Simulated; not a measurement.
Job for the program: R-RI-MP2/aug-cc-pV(Q+d)Z on SO2 (SMILES O=S=O) with ghost functions, monomers drawn apart or pushed together. Files ending in .json are basis or fitting sets from the Basis Set Exchange.

Input:
```yaml
crystal:
  periodic: [false, false, false]
  atoms:
    - {symbol: O, position_ang: [1.09761530, 0.96675209, 0.72807596]}
    - {symbol: S, position_ang: [0.47023651, 0.35730536, -0.41449356]}
    - {symbol: O, position_ang: [-0.91787710, -0.00945617, -0.32984835]}
basis:
  gaussian:
    orbitals: aug-cc-pV_Q+d_Z.json
    fitting: {mean_field: def2-universal-JKFIT, correlation: aug-cc-pVQZ-RIFIT.json}
    ghost_atoms:
      - {symbol: H, position_ang: [-0.41789038, -0.64260375, 3.14928214]}
      - {symbol: H, position_ang: [-0.22190056, -0.18314207, 2.59765487]}
magnetization: {spin_polarized: false}
correlation: {method: mp2, electrons: outside_noble_gas}
scf: {lower_state_search: off}
```

It printed:

```
WARN dft: RAYON_NUM_THREADS=2 ignored (pool sized by the plan → 2); use --threads N
Functional definition: HF
these checks for a lower state are left out or cut short: stability, starts, cluster_reference, orbital_swaps, neighbouring_geometries, increment
integrals: 0.37 GiB planned
318 factors; integrals over basis functions are off by at most 4.9e0 eV
mean field: 0.61 GiB planned
mean field evaluation 1: about -14889.5663 eV, gradient 4.6e1 eV
mean field evaluation 2: about -14891.0705 eV, gradient 3.8e1 eV
mean field evaluation 4: about -14893.3444 eV, gradient 8.0e-1 eV
mean field -14893.34715589 eV, -547.3204129057 hartree, gradient 2.7e-6 eV, S^2 0.000000; 0 other end points of the search recorded, 0 dependent functions left out
7 core orbitals not correlated
690 factors; their error is unknown
reference -14893.34715589 eV, -547.3204129057 hartree; 9, 9 occupied and 325, 325 virtual orbitals, 690 factors
second order -19.56049883 eV of doubles, -0.00000000 eV of singles
Total energy: -14912.90765472 eV, -548.0392479792 hartree
Checks for a lower state left out: stability, starts, cluster_reference, orbital_swaps, neighbouring_geometries, increment
```

Self-consistency was reached.

Cost: around 4 core-seconds (rough).
